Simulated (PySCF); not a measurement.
# AlH2O (SMILES [O][AlH2]) at 3 levels

Aim: a comparison of 3 runs (UB2PLYP/STO-3G, NEVPT2(3,3)/STO-3G, FCI/STO-3G) of AlH2O. Input form: a Python script.

Program for the calculation: PySCF 2.14.0.

3 further runs of the same task are left out: 1 that didn't finish, 2 set aside as unsound or not needed.

## Step 1: The structure to begin with

The species is AlH2O (4 atoms), meant as a doublet with charge 0. As SMILES, `[O][AlH2]`. The Al2–H3 distance was set to 2.841 Å, away from the relaxed value. At this shape a bond of the SMILES string is far longer than usual.

Bond lengths: O1–Al2 1.727 Å, Al2–H4 1.578 Å. Angles: O1–Al2–H4 115.8°.

## Step 2: The energy at UB2PLYP/STO-3G (run 1)

File job.py:

```python
from pyscf import gto, dft, mp

mol = gto.M(
    atom=[
    ('O', (0.991292, -0.543750, 2.197856)),
    ('Al', (0.939992, 0.342450, 0.716056)),
    ('H', (-1.149600, -0.360800, -1.076000)),
    ('H', (2.059792, 1.439350, 0.531156)),
],
    basis='sto-3g',
    spin=1,
    verbose=3,
    max_memory=1860,
)

mf = dft.UKS(mol, xc='0.53*HF + 0.47*B88, 0.73*LYP')
mf.conv_tol = 1e-10
mf.grids.level = 5
mf.kernel()
if not mf.converged:
    mf = mf.newton().run(mf.mo_coeff, mf.mo_occ)

pt = mp.MP2(mf, frozen=6).run()
e_tot = mf.e_tot + 0.27 * pt.e_corr
print('PT2 part  %.8f' % (0.27 * pt.e_corr))
print('Final energy', e_tot)
```

The run is started by

```
OMP_NUM_THREADS=1 python job.py
```

The log of the run:

```text
converged SCF energy = -314.363895363704  <S^2> = 0.76296521  2S+1 = 2.0129235
E(UMP2) = -314.582725956462  E_corr = -0.218830592758172
E(SCS-UMP2) = -314.585234227592  E_corr = -0.221338863887812
PT2 part  -0.05908426
Final energy -314.42297962374886
```

Run time: 5.7 s. Hardware: 1 thread of Arm Neoverse V2, shared host; peak memory 0.19 GiB.

## Step 3: A single-point energy at NEVPT2(3,3)/STO-3G (run 2)

File run.py:

```python
import numpy
from pyscf import gto, scf, mp, mcscf, mrpt

molecule = gto.Mole()
molecule.atom = 'O 0.991292 -0.543750 2.197856; Al 0.939992 0.342450 0.716056; H -1.149600 -0.360800 -1.076000; H 2.059792 1.439350 0.531156'
molecule.spin = 1
molecule.basis = 'sto-3g'
molecule.max_memory = 1860
molecule.verbose = 3
molecule.build()

hf = molecule.ROHF()
hf.conv_tol = 1e-10
hf.kernel()
if not hf.converged:
    hf = hf.newton().run(hf.mo_coeff, hf.mo_occ)

pt = mp.MP2(scf.addons.convert_to_uhf(hf)).run()
noons, natorbs = mcscf.addons.make_natural_orbitals(pt)
print('natural occupations', numpy.round(noons[:40], 4))
cas = mcscf.CASSCF(hf, 3, 3)
cas.fix_spin_(ss=0.75)
cas.natorb = True
cas.kernel(natorbs)
e_pt2 = mrpt.NEVPT(cas).kernel()
etot = cas.e_tot + e_pt2
print(f'total energy: {etot:.8f} hartree')
```

The run is started by

```
OMP_NUM_THREADS=1 python run.py
```

The log of the run:

```text
converged SCF energy = -313.75502751715
E(UMP2) = -313.876211297078  E_corr = -0.121183779928941
E(SCS-UMP2) = -313.87960358631  E_corr = -0.124576069160732
natural occupations [2.     2.     1.9999 1.9995 1.9994 1.9994 1.9966 1.9872 1.9745 1.9721
 1.8828 1.0008 0.12   0.0311 0.0244 0.0122]
CASSCF energy = -313.856221591243
CASCI E = -313.856221591243  E(CI) = -1.76899520424320  S^2 = 0.7500000
Sr    (-1)',   E = -0.00013825022970
Si    (+1)',   E = -0.00031362736066
Sijrs (0)  ,   E = -0.02936198677359
Sijr  (+1) ,   E = -0.00585220904933
Srsi  (-1) ,   E = -0.00318793268966
Srs   (-2) ,   E = -0.00009129842172
Sij   (+2) ,   E = -0.00060212674709
Sir   (0)' ,   E = -0.00744640033641
Nevpt2 Energy = -0.046993831608163
total energy: -313.90321542 hartree
```

It took 0.85 s on 1 thread of Arm Neoverse V2, shared host; peak memory 0.12 GiB.

## Step 4: A single-point energy at FCI/STO-3G (run 3)

File run.py:

```python
from pyscf import gto, mcscf

mol = gto.M(
    atom='''
O    0.991292  -0.543750   2.197856
Al   0.939992   0.342450   0.716056
H   -1.149600  -0.360800  -1.076000
H    2.059792   1.439350   0.531156
''',
    verbose=4,
    spin=1,
    basis='sto-3g',
    max_memory=1860,
)

mf = mol.ROHF()
mf.conv_tol = 1e-10
mf.kernel()
if not mf.converged:
    mf = mf.newton().run(mf.mo_coeff, mf.mo_occ)

cas = mcscf.CASCI(mf, mf.mo_coeff.shape[-1] - 6, (mol.nelec[0] - 6, mol.nelec[1] - 6))  # full CI above the frozen core
cas.fix_spin_(ss=0.75)
cas.kernel()
etot = cas.e_tot
print('E = %.10f Eh' % etot)
```

The run is started by

```
OMP_NUM_THREADS=1 python run.py
```

The log of the run:

```text
PySCF version 2.14.0

[... 79 lines left out ...]
converged SCF energy = -313.75502751715
[... 1 line left out ...]
******** <class 'pyscf.mcscf.casci.CASCI'> ********
CAS (6e+5e, 10o), ncore = 6, nvir = 0
natorb = False
canonicalization = True
sorting_mo_energy = False
******** <class 'pyscf.fci.addons.SpinPenaltyFCISolver'> ********
max. cycles = 200
conv_tol = 1e-08
davidson only = True
linear dependence = 1e-12
level shift = 0.001
max iter space = 12
nroots = 1
pspace_size = 400
spin = None
Density matrix diagonal elements [1.99392874 1.9624119  1.86311348 1.92954011 1.66598406 1.01603962
 0.41255333 0.07458426 0.04012292 0.04172158]
CASCI converged
CASCI E = -313.925567789409  E(CI) = -27.3813492068579  S^2 = 0.7500000
E = -313.9255677894 Eh
```

It took 2.1 s on 1 thread of Arm Neoverse V2, shared host; peak memory 0.13 GiB.

## Step 5: All runs side by side

```csv
run,level,frozen core orbitals,integration grid,energy (Eh),dipole moment (D) of the reference,wall time
1,UB2PLYP/STO-3G,6,5,-314.422980,3.01,5.7 s
2,"NEVPT2(3,3)/STO-3G",–,–,-313.903215,3.28,0.85 s
3,FCI/STO-3G,6,–,-313.925568,3.28,2.1 s
```

## Step 6: Results

```
                                          quantity          value
                               run 3: total energy  -313.92557 Eh
       run 3: dipole moment (Hartree–Fock density)         3.28 D
run 3: correlation energy (6 core orbitals frozen)     -170.5 mEh
```

**Reading.** In runs 1, 2, 3 the basis is minimal, so the values are rough. All runs together took 8.7 s, the longest 5.7 s.
